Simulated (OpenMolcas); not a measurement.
# singlet CF+, step by step, part 2 of 2

OpenMolcas 26.06.

## Step 5: A single-point energy at MRCI(10,8)/cc-pVTZ (run 9)

step9.inp reads:

```
&GATEWAY
 BASLIB=$CurrDir
 COORD
 2
 angstrom
 C        0.000000       0.000000       0.003080
 F        0.000000       0.000000       1.271320
 BASIS=cc-pVTZ
 GROUP=NoSym

&SEWARD

&RASSCF
 FILEORB=$CurrDir/step2.RasOrb
 SPIN=1
 NACTEL=10 0 0
 INACTIVE=2
 RAS2=8
 ORBLISTING=Few
 ORBAPPEAR=Compact

&MOTRA
 LUMORB
 FROZEN=2

&GUGA
 ELECTRONS=10
 SPIN=1
 INACTIVE=0
 ACTIVE=8
 CIALL=1

&MRCI
 SDCI
```

The run is started by

```bash
$ export MOLCAS_MEM=1860
$ pymolcas step9.inp > step9.log
```

What it wrote:

```text
--- Start Module: gateway ---

                                              &GATEWAY

                       available to each process: 1.9 GB of memory, 1 thread

 Basis Set     1 Label: C.CC-PVTZ
 Basis set is read from library:.
 basistype.tbl is not found

 Basis Set     2 Label: F.CC-PVTZ
 Basis set is read from library:.
 basistype.tbl is not found

++    Symmetry information:
      ---------------------

                    Character Table for C1

                             E
                    a        1  x, y, xy, Rz, z, xz, Ry, yz, Rx, I
--

++    Basis set information:
      ----------------------

      Basis set label: C.CC-PVTZ.........

      Electronic valence basis set:
      ------------------
      Associated Effective Charge   6.000000 au
      Associated Actual Charge      6.000000 au
      Nuclear Model: Point charge

      Shell  nPrim  nBasis  Cartesian Spherical Contaminant
         s      10       4        X
         p       5       3        X
         d       2       2                 X
         f       1       1                 X

      Basis set label: F.CC-PVTZ.........

      Electronic valence basis set:
      ------------------
      Associated Effective Charge   9.000000 au
      Associated Actual Charge      9.000000 au
      Nuclear Model: Point charge

      Shell  nPrim  nBasis  Cartesian Spherical Contaminant
         s      10       4        X
         p       5       3        X
         d       2       2                 X
         f       1       1                 X
--

++    Molecular structure info:
      -------------------------

                    ************************************************
                    **** Cartesian Coordinates / bohr, angstrom ****
                    ************************************************

     Center  Label                x              y              z                     x              y              z
        1      C1               0.000000       0.000000       0.005820              0.000000       0.000000       0.003080
        2      F2               0.000000       0.000000       2.402447              0.000000       0.000000       1.271320
--

            Nuclear Potential Energy             22.53167332 au

--- Stop Module: gateway /rc=_RC_ALL_IS_WELL_ ---

--- Start Module: seward ---

                                              &SEWARD

                       available to each process: 1.9 GB of memory, 1 thread

               SEWARD will generate:
                  Multipole Moment integrals up to order  2
                  Kinetic Energy integrals
                  Nuclear Attraction integrals (point charge)
                  One-Electron Hamiltonian integrals
                  Velocity integrals
                  Orbital angular momentum around (  0.0000   0.0000   1.4747 )
                  Velocity quadrupole around (  0.0000   0.0000   1.4747 )
                  Two-Electron Repulsion integrals

                   Integrals are discarded if absolute value <: 1.00E-14
                   Integral cutoff threshold is set to       <: 1.00E-16

            Nuclear Potential Energy             22.53167332 au

      Basis set specifications :
      Symmetry species         a
      Basis functions           60

--- Stop Module: seward /rc=_RC_ALL_IS_WELL_ ---

--- Start Module: rasscf ---

                                              &RASSCF

                       available to each process: 1.9 GB of memory, 1 thread

      Header of the ONEINT file:
      --------------------------

      OrdInt status: non-squared

      Cartesian coordinates in angstrom:
      -----------------------------------------------------
      No.  Label        X            Y            Z
      -----------------------------------------------------
       1   C1         0.00000000   0.00000000   0.00308000
       2   F2         0.00000000   0.00000000   1.27132000
      -----------------------------------------------------
      Nuclear repulsion energy =   22.53167332

++    Wave function specifications:
      -----------------------------

      Number of closed shell electrons           4
      Number of electrons in active shells      10
      Max number of holes in RAS1 space          0
      Max nr of electrons in RAS3 space          0
      Number of inactive orbitals                2
      Number of active orbitals                  8
      Number of secondary orbitals              50
      Spin quantum number                      0.0
      State symmetry                             1
--

++    Orbital specifications:
      -----------------------

      Symmetry species                           1
                                                 a
      Frozen orbitals                            0
      Inactive orbitals                          2
      Active orbitals                            8
      RAS1 orbitals                              0
      RAS2 orbitals                              8
      RAS3 orbitals                              0
      Secondary orbitals                        50
      Deleted orbitals                           0
      Number of basis functions                 60
--

++    CI expansion specifications:
      ----------------------------

      Number of CSFs                          1176
      Number of spin combinations             1596
      Number of determinants                  3136
      Number of root(s) required                 1
      Root chosen for geometry opt.              1
      CI root used                               1

      highest root included in the CI            1
      max. size of the explicit Hamiltonian    200
--

[... 23 lines left out ...]
                                         RASSCF iterations: Energy and convergence statistics
[... 11 lines left out ...]
      Convergence after  7 iterations
[... 7 lines left out ...]
      Note: transformation to natural orbitals
[... 2 lines left out ...]
      printout of CI-coefficients larger than  0.05 for root  1
      energy=    -137.008306
      conf/sym  11111111     Coeff  Weight
[... 6 lines left out ...]
      Natural orbitals and occupation numbers for root  1
[... 3 lines left out ...]
      *                                                    Final results                                                     *
[... 2 lines left out ...]
++    Final optimization conditions:
[... 3 lines left out ...]
      RASSCF energy for state  1                   -137.00830616
[... 9 lines left out ...]
      Final state energy(ies):
[... 2 lines left out ...]
::    RASSCF root number  1 Total energy:   -137.00830616
[... 34 lines left out ...]
      Von Neumann Entropy (Root   1) =  0.37817
[... 30 lines left out ...]
      Dipole Moment (debye):
[... 14 lines left out ...]
      Natural orbitals for root   1 are written to the RASORB.1 file
      Spin density orbitals for root   1 are written to the SPDORB.1 file
[... 10 lines left out ...]
      *** WARNING: Default frozen orbitals is overwritten by user input.
[... 14 lines left out ...]
      Nuclear repulsion energy =   22.53167332
[... 1278 lines left out ...]
      Nuclear repulsion energy =   22.53167332
[... 22 lines left out ...]
      ENERGY CONVERGENCE THRESHOLD  1.00E-08
[... 1070 lines left out ...]
        915       31231122
        916       31231203
        917       31231212
        918       31231230
        919       31231302
        920       31231320
        921       31233003
        922       31233012
        923       31233030
        924       31233102
        925       31233120
        926       31233300
        927       31300233
        928       31300323
        929       31300332
        930       31301223
        931       31301232
        932       31301322
        933       31302033
        934       31302123
        935       31302132
        936       31302303
        937       31302312
        938       31302330
        939       31303023
        940       31303032
        941       31303122
        942       31303203
        943       31303212
        944       31303230
        945       31303302
        946       31303320
        947       31310223
        948       31310232
        949       31310322
        950       31311222
        951       31312023
        952       31312032
        953       31312122
        954       31312203
        955       31312212
        956       31312230
        957       31312302
        958       31312320
        959       31313022
        960       31313202
        961       31313220
        962       31320033
        963       31320123
        964       31320132
        965       31320303
        966       31320312
        967       31320330
        968       31321023
        969       31321032
        970       31321122
        971       31321203
        972       31321212
        973       31321230
        974       31321302
        975       31321320
        976       31323003
        977       31323012
        978       31323030
        979       31323102
        980       31323120
        981       31323300
        982       31330023
        983       31330032
        984       31330122
        985       31330203
        986       31330212
        987       31330230
        988       31330302
        989       31330320
        990       31331022
        991       31331202
        992       31331220
        993       31332003
        994       31332012
        995       31332030
        996       31332102
        997       31332120
        998       31332300
        999       31333002
       1000       31333020
       1001       31333200
       1002       33000333
       1003       33001233
       1004       33001323
       1005       33001332
       1006       33003033
       1007       33003123
       1008       33003132
       1009       33003303
       1010       33003312
       1011       33003330
       1012       33010233
       1013       33010323
       1014       33010332
       1015       33011223
       1016       33011232
       1017       33011322
       1018       33012033
       1019       33012123
       1020       33012132
       1021       33012303
       1022       33012312
       1023       33012330
       1024       33013023
       1025       33013032
       1026       33013122
       1027       33013203
       1028       33013212
       1029       33013230
       1030       33013302
       1031       33013320
       1032       33030033
       1033       33030123
       1034       33030132
       1035       33030303
       1036       33030312
       1037       33030330
       1038       33031023
       1039       33031032
       1040       33031122
       1041       33031203
       1042       33031212
       1043       33031230
       1044       33031302
       1045       33031320
       1046       33033003
       1047       33033012
       1048       33033030
       1049       33033102
       1050       33033120
       1051       33033300
       1052       33100233
       1053       33100323
       1054       33100332
       1055       33101223
       1056       33101232
       1057       33101322
       1058       33102033
       1059       33102123
       1060       33102132
       1061       33102303
       1062       33102312
       1063       33102330
       1064       33103023
       1065       33103032
       1066       33103122
       1067       33103203
       1068       33103212
       1069       33103230
       1070       33103302
       1071       33103320
       1072       33110223
       1073       33110232
       1074       33110322
       1075       33111222
       1076       33112023
       1077       33112032
       1078       33112122
       1079       33112203
       1080       33112212
       1081       33112230
       1082       33112302
       1083       33112320
       1084       33113022
       1085       33113202
       1086       33113220
       1087       33120033
       1088       33120123
       1089       33120132
       1090       33120303
       1091       33120312
       1092       33120330
       1093       33121023
       1094       33121032
       1095       33121122
       1096       33121203
       1097       33121212
       1098       33121230
       1099       33121302
       1100       33121320
       1101       33123003
       1102       33123012
       1103       33123030
       1104       33123102
       1105       33123120
       1106       33123300
       1107       33130023
       1108       33130032
       1109       33130122
       1110       33130203
       1111       33130212
       1112       33130230
       1113       33130302
       1114       33130320
       1115       33131022
       1116       33131202
       1117       33131220
       1118       33132003
       1119       33132012
       1120       33132030
       1121       33132102
       1122       33132120
       1123       33132300
       1124       33133002
       1125       33133020
       1126       33133200
       1127       33300033
       1128       33300123
       1129       33300132
       1130       33300303
       1131       33300312
       1132       33300330
       1133       33301023
       1134       33301032
       1135       33301122
       1136       33301203
       1137       33301212
       1138       33301230
       1139       33301302
       1140       33301320
       1141       33303003
       1142       33303012
       1143       33303030
       1144       33303102
       1145       33303120
       1146       33303300
       1147       33310023
       1148       33310032
       1149       33310122
       1150       33310203
       1151       33310212
       1152       33310230
       1153       33310302
       1154       33310320
       1155       33311022
       1156       33311202
       1157       33311220
       1158       33312003
       1159       33312012
       1160       33312030
       1161       33312102
       1162       33312120
       1163       33312300
       1164       33313002
       1165       33313020
       1166       33313200
       1167       33330003
       1168       33330012
       1169       33330030
       1170       33330102
       1171       33330120
       1172       33330300
       1173       33331002
       1174       33331020
       1175       33331200
       1176       33333000

       REAL CONFIGURATIONS:

                     REFERENCE     1176
                 OTHER VALENCE        0
       DOUBLET COUPLED SINGLES   117600
       TRIPLET COUPLED DOUBLES  2881200
       SINGLET COUPLED DOUBLES  2249100
                        TOTAL  5249076
 READIN Error: Too many references.
  actual, allowed:  1176  1000
--- Stop Module: mrci /rc=_RC_INPUT_ERROR_ ---

.####################.
.# User input error #.
.####################.

    Timing: Wall=3.43 User=2.75 System=0.65
```

Wall time 3.9 s (1 thread of Arm Neoverse V1, shared host); peak memory 0.39 GiB.

The job stopped with an error part of the way.

## Step 6: Overview of the runs

| run | level | active rule | inactive | energy (Eh) | wall time |
| --- | --- | --- | --- | --- | --- |
| 1 | HF/cc-pVTZ | – | – | -136.874760 | 2.1 s |
| 2 | CASSCF(10,8)/cc-pVTZ | full valence | 2 | -137.008306 | 3.3 s |
| 3 | CASPT2(10,8)/cc-pVTZ | full valence | 2 | -137.229831 | 3.6 s |
| 4 | CASPT2[IPEA 0](10,8)/cc-pVTZ | full valence | 2 | -137.230860 | 3.6 s |
| 5 | SC-NEVPT2(10,8)/cc-pVTZ | full valence | 2 | -137.211258 | 3.9 s |
| 6 | PC-NEVPT2(10,8)/cc-pVTZ | full valence | 2 | -137.215434 | 3.9 s |
| 7 | MC-PDFT[tPBE](10,8)/cc-pVTZ | full valence | 2 | -137.293883 | 3 s |
| 8 | MC-PDFT[ftPBE](10,8)/cc-pVTZ | full valence | 2 | -137.330481 | 3.3 s |
| 9 | MRCI(10,8)/cc-pVTZ | full valence | 2 | refused | 3.9 s |

## Step 7: Summary of results

The summary covers parts 1 to 2.

| quantity | value |
| --- | --- |
| run 8, MC-PDFT[ftPBE](10,8)/cc-pVTZ: total energy | -137.33048 Eh |

What this shows: Below the HF energy at the same shape and in the same basis (cc-pVTZ): CASSCF(10,8) -133.5 mEh; CASPT2(10,8) -355.1 mEh; CASPT2[IPEA 0](10,8) -356.1 mEh; SC-NEVPT2(10,8) -336.5 mEh; PC-NEVPT2(10,8) -340.7 mEh. Active-space methods hold only the correlation inside their space unless a perturbation or CI step follows. All runs together took 31 s, the longest 3.9 s. 1 of the 9 runs did not end normally.
